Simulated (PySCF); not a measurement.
# [OF2]+ (SMILES F[O+]F) at 6 levels

We compute a comparison of 6 runs (UHF/STO-3G, UB3LYP/6-31G*, U-revPBE/cc-pVTZ, U-wB97X/cc-pVTZ, UTPSS/cc-pVTZ, UCCSD(T)/cc-pVTZ) of [OF2]+. Input form: a Python script.

Program for the calculation: PySCF 2.14.0.

2 further runs of the same task are left out: 2 set aside as unsound or not needed.

## (1) Starting point

The species is [OF2]+ (3 atoms), meant as a doublet with charge +1. SMILES: `F[O+]F`. The shape is that of a GFN2-xTB optimisation.

Bond lengths: F1–O2 1.287 Å, O2–F3 1.287 Å. Angles: F1–O2–F3 110.7°.

## (2) A single-point energy at UHF/STO-3G (run 1)

Input file job.py:

```python
# oxygen(1+), difluoro-
from pyscf import gto, scf

mol = gto.M(
    atom='''
F        0.928320      -0.299370       0.478940
O        0.000600       0.484920       0.053430
F       -0.928920      -0.185540      -0.532380
''',
    basis='sto-3g',
    max_memory=1860,
    charge=1,
    verbose=4,
    spin=1,
)

mf = scf.UHF(mol)
mf.conv_tol = 1e-10
mf.kernel()
if not mf.converged:
    mf = mf.newton().run(mf.mo_coeff, mf.mo_occ)

e_tot = mf.e_tot
print(f'total energy: {e_tot:.8f} hartree')
```

Command:

```
$ OMP_NUM_THREADS=1 python job.py
```

Output:

```text
PySCF version 2.14.0

[INPUT] num. atoms = 3
[INPUT] num. electrons = 25
[INPUT] charge = 1
[INPUT] spin (= nelec alpha-beta = 2S) = 1
[INPUT] symmetry False subgroup None
[INPUT] Mole.unit = angstrom
[INPUT] Symbol           X                Y                Z      unit          X                Y                Z       unit  Magmom
[INPUT]  1 F      0.928320000000  -0.299370000000   0.478940000000 AA    1.754270555956  -0.565727309911   0.905065430099 Bohr   0.0
[INPUT]  2 O      0.000600000000   0.484920000000   0.053430000000 AA    0.001133835675   0.916365992324   0.100968066836 Bohr   0.0
[INPUT]  3 F     -0.928920000000  -0.185540000000  -0.532380000000 AA   -1.755404391631  -0.350619785152  -1.006052394196 Bohr   0.0

[... 88 lines left out ...]
converged SCF energy = -269.433072902207  <S^2> = 0.76950384  2S+1 = 2.0194097
total energy: -269.43307290 hartree
```

It took 0.54 s on 1 thread of Arm Neoverse V2, shared host; peak memory 0.098 GiB.

## (3) The energy at UB3LYP/6-31G(d) (spherical functions) (run 2)

Input file input.xyz:

```xyz
3

F      0.928320    -0.299370     0.478940
O      0.000600     0.484920     0.053430
F     -0.928920    -0.185540    -0.532380
```

Input file run.py:

```python
from pyscf import gto, dft

mol = gto.M(
    atom='input.xyz',
    charge=1,
    spin=1,
    basis='6-31g*',
    verbose=3,
    max_memory=1860,
)

calc0 = dft.UKS(mol, xc='b3lyp')
calc0.conv_tol = 1e-10
calc0.grids.level = 5
calc0.kernel()
if not calc0.converged:
    calc0 = calc0.newton().run(calc0.mo_coeff, calc0.mo_occ)

etot = calc0.e_tot
print(f'total energy: {etot:.8f} hartree')
```

Command:

```
$ OMP_NUM_THREADS=1 python run.py
```

Output:

```text
WARN: HOMO -0.285456569970136 >= LUMO -0.285456569970137

converged SCF energy = -274.173197818939  <S^2> = 0.75262755  2S+1 = 2.0026258
total energy: -274.17319782 hartree
```

Run time: 6.6 s. Hardware: 1 thread of Arm Neoverse V2, shared host; peak memory 0.26 GiB.

## (4) The energy at U-revPBE/cc-pVTZ (run 3)

Input file input.py:

```python
from pyscf import gto, dft

mol = gto.Mole()
mol.atom = [
    ('F', (0.928320, -0.299370, 0.478940)),
    ('O', (0.000600, 0.484920, 0.053430)),
    ('F', (-0.928920, -0.185540, -0.532380)),
]
mol.basis = 'cc-pvtz'
mol.max_memory = 1860
mol.verbose = 3
mol.charge = 1
mol.spin = 1
mol.build()

mf = dft.UKS(mol)
mf.xc = 'revpbe'
mf.conv_tol = 1e-10
mf.grids.level = 5
mf.kernel()
if not mf.converged:
    mf = mf.newton().run(mf.mo_coeff, mf.mo_occ)

e_tot = mf.e_tot
print('E = %.10f Eh' % e_tot)
```

Command:

```
$ OMP_NUM_THREADS=1 python input.py
```

Output:

```text
WARN: HOMO -0.261865489643204 >= LUMO -0.261865489643203

converged SCF energy = -274.239937182837  <S^2> = 0.75153048  2S+1 = 2.0015299
E = -274.2399371828 Eh
```

Run time: 15 s. Hardware: 1 thread of Arm Neoverse V2, shared host; peak memory 0.43 GiB.

Runs 4 to 5 aren't shown in full; the table further down has their settings and results.

## (5) The energy at UCCSD(T)/cc-pVTZ (run 6)

Input file input.py:

```python
# oxygen(1+), difluoro-
from pyscf import gto, scf, cc

molecule = gto.M(
    atom=[
    ('F', (0.928320, -0.299370, 0.478940)),
    ('O', (0.000600, 0.484920, 0.053430)),
    ('F', (-0.928920, -0.185540, -0.532380)),
],
    verbose=3,
    spin=1,
    basis='cc-pvtz',
    charge=1,
    max_memory=1860,
)

mf = scf.UHF(molecule)
mf.conv_tol = 1e-10
mf.kernel()
if not mf.converged:
    mf = mf.newton().run(mf.mo_coeff, mf.mo_occ)

mycc = cc.CCSD(mf, frozen=3)
mycc.kernel()
e_t = mycc.ccsd_t()
energy = mycc.e_tot + e_t
print('E(%s) = %.9f' % ('CCSD(T)', energy))
```

Command:

```
$ OMP_NUM_THREADS=1 python input.py
```

Output:

```text
converged SCF energy = -273.112347033552  <S^2> = 0.78223727  2S+1 = 2.0319816
E(UCCSD) = -273.8424798256732  E_corr = -0.7301327921209579
UCCSD(T) correction = -0.0302893314809934
E(CCSD(T)) = -273.872769157
```

Run time: 2.7 min. Hardware: 1 thread of Arm Neoverse V2, shared host; peak memory 2.5 GiB.

## (6) Overview of the runs

```tsv
run	level	integration grid	frozen core orbitals	energy (Eh)	HOMO energy (eV)	LUMO energy (eV)	⟨S²⟩	wall time
1	UHF/STO-3G	–	–	-269.433073	-25.66	-7.94	0.770	0.54 s
2	UB3LYP/6-31G* (spherical functions)	5	–	-274.173198	-20.87	-16.25	0.753	6.6 s
3	U-revPBE/cc-pVTZ	5	–	-274.239937	-18.65	-16.91	0.752	15 s
4	U-wB97X/cc-pVTZ	5	–	-274.229638	-23.82	-13.41	0.753	23 s
5	UTPSS/cc-pVTZ	5	–	-274.341584	-19.03	-16.94	0.752	37 s
6	UCCSD(T)/cc-pVTZ	–	3	-273.872769	-28.15	-9.51	0.782	2.7 min
```

## (7) Results

| quantity | value |
| --- | --- |
| run 6: total energy | -273.87277 Eh |
| run 6: HOMO energy (Hartree–Fock orbitals) (highest over α and β) | -28.15 eV |
| run 6: LUMO energy (Hartree–Fock orbitals) (lowest over α and β) | -9.51 eV |
| run 6: correlation energy (3 core orbitals frozen) | -760.4 mEh |
| run 6: (T) correction | -30.29 mEh |
| run 6: ⟨S²⟩ of the reference determinant | 0.782 |
| run 6: T1 diagnostic | 0.040 |

Totals of different functionals can't be ranked against each other. In run 1 the basis is minimal, so the values are rough. All runs together took 4.1 min, the longest 2.7 min.
